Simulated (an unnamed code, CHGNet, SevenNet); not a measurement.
## Se (R-3, No. 148): properties by level of theory

```json
[
 {"level (code)": "CHGNet 0.3.0", "lattice parameter a (Å)": "13.182", "c axis length (Å)": "5.570"},
 {"level (code)": "CHGNet-r²SCAN", "lattice parameter a (Å)": "…", "c axis length (Å)": "…"},
 {"level (code)": "SevenNet-0", "lattice parameter a (Å)": "…", "c axis length (Å)": "4.999"},
 {"level (code)": "LDA (unnamed code)", "lattice parameter a (Å)": "10.600", "c axis length (Å)": "4.376"},
 {"level (code)": "r²SCAN+rVV10 (unnamed code)", "lattice parameter a (Å)": "11.251", "c axis length (Å)": "4.463"}
]
```

### Question
Fill in the missing entries.

### Answer

- CHGNet-r²SCAN, lattice parameter a (Å): 11.601
- CHGNet-r²SCAN, c axis length (Å): 5.152
- SevenNet-0, lattice parameter a (Å): 12.117

Caveats: LDA has no dispersion term either, though it tends to give short spacings of layers, chains or molecules (LDA); the cell moved over 20 % in volume from its start (CHGNet 0.3.0). The unnamed code's density-functional and Hartree–Fock values are scalar-relativistic unless marked +SOC, with PAW data made under PBE.

The computed numbers hold no vibrational or temperature effects.

The unnamed code is a program for electronic structure.
